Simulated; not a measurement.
Basis-set extrapolation for C$_{2}$H$_{2}$N$_{2}$, SMILES `C=NC#N` (PBE0-D4/def2-TZVP geometry, frozen core). Multiplicity 1, RHF reference.

|  | def2-TZVPP | def2-QZVPP |
| --- | --- | --- |
| HF | -185.822235 | -185.829918 |
| MP2 correlation | -0.687118 | -0.732924 |
| CCSD(T) correlation | -0.733486 | not run |

Energies in hartree. Use E(X) = E(∞) + A·exp(−7.88·√X) for Hartree–Fock and E(X) = E(∞) + B·X^(−2.97) for correlation, with X = 3 and 4, and add CCSD(T) minus MP2 of the smaller set to the MP2 limit.

Task: What is the CCSD(T) energy at the basis-set limit?

Result: HF limit: -185.829918 + (-0.007683) × 0.13774 = -185.83098. MP2 limit: -0.732924 + (-0.045806) × 0.74074 = -0.76685. Higher-order term: -0.733486 − (-0.687118) = -0.04637. Total: -186.64420 hartree, 232.3 kJ/mol below CCSD(T)/def2-TZVPP.

Wall-clock times of runs on this molecule (6 atoms): PBE0-D4/def2-TZVPP single point, 1.5 s; PBE0-D4/def2-TZVP vibrational analysis, 42 s. They ran on 2 threads of Arm Neoverse V2. The hosts were shared with other jobs. The program was a development build.
